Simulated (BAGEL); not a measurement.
# SiH2Cl2 (SiCl2H2): RI-MP2/aug-cc-pVDZ (density fitting with qzvpp-jkfit)

Aim: the energy change on altering one bond length of SiH2Cl2 (SiCl2H2) at RI-MP2/aug-cc-pVDZ (density fitting with qzvpp-jkfit), from 2 runs. 

The calculation is run with BAGEL 1.2.2.

**1. The molecule**

The species is SiH2Cl2 (5 atoms), meant as a singlet with charge 0. SMILES: `[H][Si]([H])(Cl)Cl`. Geometry: relaxed at GFN2-xTB.

Bond lengths: Si1–Cl2 2.009 Å, Si1–Cl3 2.010 Å, Si1–H4 1.455 Å, Si1–H5 1.455 Å. Angles: Cl2–Si1–Cl3 109.6°, Cl2–Si1–H4 108.7°, Cl2–Si1–H5 108.7°, Cl3–Si1–H4 108.7°, Cl3–Si1–H5 108.7°, H4–Si1–H5 112.4°.

**2. The energy at RI-MP2/aug-cc-pVDZ (density fitting with qzvpp-jkfit)**

Input file input.json:

```json
{ "bagel" : [

{
  "title" : "molecule",
  "basis" : "aug-cc-pvdz.json",
  "df_basis" : "qzvpp-jkfit",
  "angstrom" : true,
  "geometry" : [
    { "atom" : "Si", "xyz" : [   -0.114410,    0.000100,   -0.080100 ] },
    { "atom" : "Cl", "xyz" : [   -0.106910,   -0.020950,    1.929170 ] },
    { "atom" : "Cl", "xyz" : [    1.776060,    0.014740,   -0.761640 ] },
    { "atom" : "H", "xyz" : [   -0.781060,    1.211900,   -0.531030 ] },
    { "atom" : "H", "xyz" : [   -0.773670,   -1.205780,   -0.556400 ] }
  ]
},
{
  "title" : "hf",
  "charge" : 0
},
{
  "title" : "mp2",
  "charge" : 0,
  "ncore" : 15
}

]}
```

The basis set aug-cc-pVDZ is read from a file made from the Basis Set Exchange's data (not shown).

Started as:

```sh
$ BAGEL_NUM_THREADS=1 BAGEL input.json > input.out
```

The log of the run:

```text
* using 1 threads per process

  ===============================================================
  ===============================================================

  *** Geometry ***

  { "atom" : "Si", "xyz" : [     -0.216204,      0.000189,     -0.151367 ] },
  { "atom" : "Cl", "xyz" : [     -0.202031,     -0.039590,      3.645603 ] },
  { "atom" : "Cl", "xyz" : [      3.356267,      0.027855,     -1.439291 ] },
  { "atom" : "H", "xyz" : [     -1.475989,      2.290159,     -1.003501 ] },
  { "atom" : "H", "xyz" : [     -1.462024,     -2.278594,     -1.051444 ] },

  Number of auxiliary basis functions:      420

  Since a DF basis is specified, we compute 2- and 3-index integrals:
    o Being stored without compression. Storage requirement is 0.033 GB

  Number of basis functions:       99
  Number of electrons      :       50

    * METHOD: MOLECULE                             0.15

  *** RHF ***

  === Nuclear Repulsion ===
   195.0165139934

      * DIIS with orbital gradients will be used.

  === RHF iteration (aug-cc-pvdz.json) ===
      0      -1209.08569826          0.01077786           0.06
      1      -1209.18567961          0.00527574           0.06
      2      -1209.20338596          0.00100002           0.05
      3      -1209.20421326          0.00018480           0.05
      4      -1209.20424385          0.00004834           0.06
      5      -1209.20424642          0.00001307           0.06
      6      -1209.20424661          0.00000317           0.06
      7      -1209.20424662          0.00000094           0.06
      8      -1209.20424662          0.00000024           0.06
      9      -1209.20424662          0.00000010           0.06
     10      -1209.20424662          0.00000002           0.05
     11      -1209.20424662          0.00000001           0.05
    * SCF iteration converged.

    * Permanent dipole moment:
           (    0.438949,    -0.000895,     0.306910) a.u.

    * METHOD: HF                                   0.79

  *** RHF ***

  === Nuclear Repulsion ===
   195.0165139934

      * DIIS with orbital gradients will be used.

  === RHF iteration (aug-cc-pvdz.json) ===
      0      -1209.20424662          0.00000000           0.05
    * SCF iteration converged.

    * Permanent dipole moment:
           (    0.438949,    -0.000895,     0.306910) a.u.

  === DF-MP2 calculation ===

    * freezing 15 orbitals
    * 3-index integral transformation done
    * assembly done

      MP2 correlation energy:   -0.3931080082      0.02

      MP2 total energy:       -1209.5973546296

    * METHOD: MP2                                  0.14

  ===============================================================
```

Run time: 1.2 s. Hardware: 1 thread of Arm Neoverse V2, shared host; peak memory 0.12 GiB.

**3. The distorted shape**

Input file calc.json:

```json
{ "bagel" : [

{
  "title" : "molecule",
  "basis" : "aug-cc-pvdz.json",
  "df_basis" : "qzvpp-jkfit",
  "angstrom" : true,
  "geometry" : [
    { "atom" : "Si", "xyz" : [   -0.116660,    0.006415,   -0.682868 ] },
    { "atom" : "Cl", "xyz" : [   -0.106910,   -0.020950,    1.929170 ] },
    { "atom" : "Cl", "xyz" : [    1.773810,    0.021055,   -1.364408 ] },
    { "atom" : "H", "xyz" : [   -0.783310,    1.218215,   -1.133798 ] },
    { "atom" : "H", "xyz" : [   -0.775920,   -1.199465,   -1.159168 ] }
  ]
},
{ "title" : "hf" },
{ "title" : "mp2", "ncore" : 15 }

]}
```

The basis set aug-cc-pVDZ is read from a file made from the Basis Set Exchange's data (not shown).

Started as:

```sh
$ BAGEL_NUM_THREADS=1 BAGEL calc.json > calc.out
```

The log of the run:

```text
* using 1 threads per process

  ===============================================================
  ===============================================================

  *** Geometry ***

  { "atom" : "Si", "xyz" : [     -0.220455,      0.012123,     -1.290433 ] },
  { "atom" : "Cl", "xyz" : [     -0.202031,     -0.039590,      3.645603 ] },
  { "atom" : "Cl", "xyz" : [      3.352015,      0.039788,     -2.578357 ] },
  { "atom" : "H", "xyz" : [     -1.480241,      2.302093,     -2.142568 ] },
  { "atom" : "H", "xyz" : [     -1.466276,     -2.266660,     -2.190510 ] },

  Number of auxiliary basis functions:      420

  Since a DF basis is specified, we compute 2- and 3-index integrals:
    o Being stored without compression. Storage requirement is 0.033 GB

  Number of basis functions:       99
  Number of electrons      :       50

    * METHOD: MOLECULE                             0.15

  *** RHF ***

  === Nuclear Repulsion ===
   173.2937433322

      * DIIS with orbital gradients will be used.

  === RHF iteration (aug-cc-pvdz.json) ===
      0      -1208.97861383          0.01333015           0.06
      1      -1209.11236152          0.00769224           0.06
      2      -1209.15516655          0.00118337           0.06
      3      -1209.15653242          0.00026658           0.06
      4      -1209.15661928          0.00009546           0.06
      5      -1209.15663407          0.00002656           0.06
      6      -1209.15663537          0.00000608           0.06
      7      -1209.15663543          0.00000221           0.06
      8      -1209.15663543          0.00000067           0.06
      9      -1209.15663543          0.00000028           0.06
     10      -1209.15663543          0.00000008           0.06
     11      -1209.15663543          0.00000003           0.06
     12      -1209.15663543          0.00000001           0.06
     13      -1209.15663543          0.00000000           0.06
    * SCF iteration converged.

    * Permanent dipole moment:
           (    0.334855,    -0.014492,     1.556956) a.u.

    * METHOD: HF                                   0.93

  *** RHF ***

  === Nuclear Repulsion ===
   173.2937433322

      * DIIS with orbital gradients will be used.

  === RHF iteration (aug-cc-pvdz.json) ===
      0      -1209.15663543          0.00000000           0.05
    * SCF iteration converged.

    * Permanent dipole moment:
           (    0.334855,    -0.014492,     1.556956) a.u.

  === DF-MP2 calculation ===

    * freezing 15 orbitals
    * 3-index integral transformation done
    * assembly done

      MP2 correlation energy:   -0.3970496664      0.02

      MP2 total energy:       -1209.5536851011

    * METHOD: MP2                                  0.14

  ===============================================================
```

Run time: 1.4 s. Hardware: 1 thread of Arm Neoverse V2, shared host; peak memory 0.12 GiB.

**4. Outcome**

Level: RI-MP2/aug-cc-pVDZ (density fitting with qzvpp-jkfit), 15 core orbitals frozen.

| quantity | value |
| --- | --- |
| first shape: total energy | -1209.59735 Eh |
| first shape: correlation energy (15 core orbitals frozen) | -393.1 mEh |
| distorted shape: total energy | -1209.55369 Eh |
| distorted shape: correlation energy (15 core orbitals frozen) | -397.0 mEh |
| energy change with the Si1–Cl2 bond stretched from 2.009 to 2.612 Å | 1.188 eV |

In words: With the Si1–Cl2 bond stretched from 2.009 to 2.612 Å the energy rises by 1.19 eV (115 kJ/mol). The first shape isn't relaxed at this level, so the change isn't measured from a minimum.
